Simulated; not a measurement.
Input:

Input:
```yaml
crystal:
  periodic: [false, false, false]
  atoms:
    - {symbol: O, position_ang: [-0.05310982, 0.04475927, -1.62689354]}
    - {symbol: C, position_ang: [0.01301331, -0.00671820, -0.39864864]}
    - {symbol: S, position_ang: [-0.01737407, 0.00595007, 1.09879365]}
    - {symbol: H, position_ang: [0.62478378, -0.41296608, -2.17365816]}
basis:
  gaussian:
    orbitals: def2-TZVPD
hamiltonian:
  xc: {name: B97M-V}
total_charge: 1
output: {forces: true}
```

Problem. What final total energy does it print?

Solution. -511.71982 Eh (B97M-V/def2-TZVPD). The basis has 132 functions.
